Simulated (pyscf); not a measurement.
`[PH3]` + `[OH2]` -> `[OH][PH2]` + `[H][H]` (four-centre exchange; singlet surface; H–P, H–O broken, O–P, H–H formed). Single points on ωB97X-D3(BJ)/def2-SVP structures (PySCF, gas phase). Energies in eV from the separated reactants.

```json
[
 {"level": "ωB97X-D3(BJ)/def2-TZVP", "barrier": "2.98", "reaction energy": "+0.34"},
 {"level": "r²SCAN/def2-TZVP", "barrier": "2.74", "reaction energy": "+0.35"},
 {"level": "B3LYP-D3(BJ)/def2-TZVP", "barrier": "[?]", "reaction energy": "+0.33"},
 {"level": "PBE0-D3(BJ)/def2-TZVP", "barrier": "2.79", "reaction energy": "+0.41"},
 {"level": "ωB97M-D3(BJ)/def2-TZVP", "barrier": "2.92", "reaction energy": "+0.35"},
 {"level": "HF/def2-TZVP", "barrier": "[?]", "reaction energy": "[?]"}
]
```

Problem. Some entries are withheld; supply them.

Solution. 
- B3LYP-D3(BJ)/def2-TZVP, barrier: 2.85
- HF/def2-TZVP, barrier: 3.89
- HF/def2-TZVP, reaction energy: +0.42

The functionals in the table span 0.24 eV in this barrier, from r²SCAN to ωB97X-D3(BJ)/def2-TZVP. The same reactants can also swap hydrogen atoms over a lower saddle, which only gives PH₃ + H₂O back (barrier +2.45 eV at ωB97M-D3(BJ)/def2-TZVP, against +2.92 eV here). One saddle was located; it need not be the lowest between these sides.
